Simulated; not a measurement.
System: C₂H₄N, net charge 0, doublet state. It need not be the lowest isomer of its formula. 
Coordinates optimised at B3LYP-D3(BJ)/def2-TZVP:
```xyz
7

C     -0.0457    -0.3973     0.7584
N     -0.0607     0.8215     0.0893
C     -0.0971    -0.4379    -0.7019
H      0.8098     1.3463     0.0624
H     -1.0327    -0.6156    -1.2183
H      0.7108    -0.7482     1.4482
H      0.7934    -0.7221    -1.2562
```
Charge 0, spin multiplicity 2.

Parts of the frozen-core correlation energy in aug-cc-pVDZ (hartree). Frozen orbitals: 3; correlated occupied orbitals by spin: 9 and 8; virtual: 93 and 94. UHF or UKS for open shells. No spin-orbit coupling. Non-relativistic.

```
term                            value
-------------------------  ----------
reference (HF)             -132.41991
MP2 opposite-spin                 [?]
MP2 same-spin                     [?]
CCSD correlation             -0.46624
(T)                               [?]
T1 diagnostic                   0.019
largest doubles amplitude       0.015
<S^2> of the reference          0.761
```

Question: Complete the blanks.

Answer: 
- MP2 opposite-spin, value: -0.32622
- MP2 same-spin, value: -0.10873
- (T), value: -0.01712
